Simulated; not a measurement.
Input file:

```yaml
crystal:
  periodic: [false, false, false]
  atoms:
    - {symbol: Al, position_ang: [0.000000, 0.000000, -1.178600]}
    - {symbol: C, position_ang: [0.000000, 0.000000, -3.094800]}
    - {symbol: H, position_ang: [0.000000, 0.000000, 4.273400]}
basis:
  gaussian: {orbitals: 6-31G, fitting: {mean_field: def2-universal-jkfit}}
magnetization: {spin_polarized: false, initial_magnetization: 2}
correlation: {method: fic_mrcisd_q, electrons: all, active_space: {window: {electrons: 6, orbitals: 4}}}
```

```sh
$ dft run in.yaml --threads 1 --pin off --events-out ev --progress --plain --max-ram 2393MiB
```

Log:

```
221 factors; integrals over basis functions are off by at most 2.2e-1 eV
mean field evaluation 1: about -7612.4119 eV, gradient 1.4e1 eV
mean field evaluation 2: about -7599.3959 eV, gradient 4.1e1 eV
mean field evaluation 4: about -7618.7019 eV, gradient 7.3e0 eV
mean field evaluation 8: about -7618.8552 eV, gradient 6.8e0 eV
mean field evaluation 16: about -7619.2135 eV, gradient 5.8e-1 eV
mean field evaluation 32: about -7619.6930 eV, gradient 3.1e-1 eV
mean field evaluation 64: about -7617.9829 eV, gradient 1.6e1 eV
mean field evaluation 96: about -7618.8095 eV, gradient 4.5e0 eV
mean field evaluation 128: about -7614.3910 eV, gradient 6.5e0 eV
mean field evaluation 160: about -7619.5038 eV, gradient 4.1e-3 eV
mean field -7619.69589740 eV, -280.0186594140 hartree, gradient 1.5e-6 eV, S^2 2.000000; 15 other end points of the search recorded, 0 dependent functions left out
reference -7619.69589740 eV, -280.0186594140 hartree; 11, 9 occupied and 13, 15 virtual orbitals, 221 factors
state -7619.69589740 eV, -280.0186594140 hartree
...
contracted CI cycle 291: correlation 6.51292965 eV, 0.2393457500 hartree, residual 1.57e1 eV
contracted CI cycle 292: correlation -6.56947838 eV, -0.2414238777 hartree, residual 3.14e-1 eV
contracted CI cycle 293: correlation 6.51292965 eV, 0.2393457500 hartree, residual 1.57e1 eV
contracted CI cycle 294: correlation -6.56947838 eV, -0.2414238777 hartree, residual 3.14e-1 eV
contracted CI cycle 295: correlation 6.51292965 eV, 0.2393457500 hartree, residual 1.57e1 eV
contracted CI cycle 296: correlation -6.56947838 eV, -0.2414238777 hartree, residual 3.14e-1 eV
contracted CI cycle 297: correlation 6.51292965 eV, 0.2393457500 hartree, residual 1.57e1 eV
contracted CI cycle 298: correlation -6.56947838 eV, -0.2414238777 hartree, residual 3.14e-1 eV
contracted CI cycle 299: correlation 6.51292965 eV, 0.2393457500 hartree, residual 1.57e1 eV
contracted CI cycle 300: correlation -6.56947838 eV, -0.2414238777 hartree, residual 3.14e-1 eV
state -7616.14888323 eV, -279.8883090475 hartree; corrected -7629.86374226 eV, -280.3923208208 hartree
state -7619.69589740 eV, -280.0186594140 hartree; corrected -7622.60060552 eV, -280.1254054686 hartree
WARN: 2 active orbitals are nearly empty or full. The corrections depend on them more than the energy does, and are more stable in an active space without them
Total energy: -7622.60060552 eV, -280.1254054686 hartree
```

Natural occupations: 2.0000 2.0000 1.0000 1.0000.

Ran on 1 thread of Arm Neoverse V1, shared host: 4.8 s wall, 0.17 GiB peak host memory.
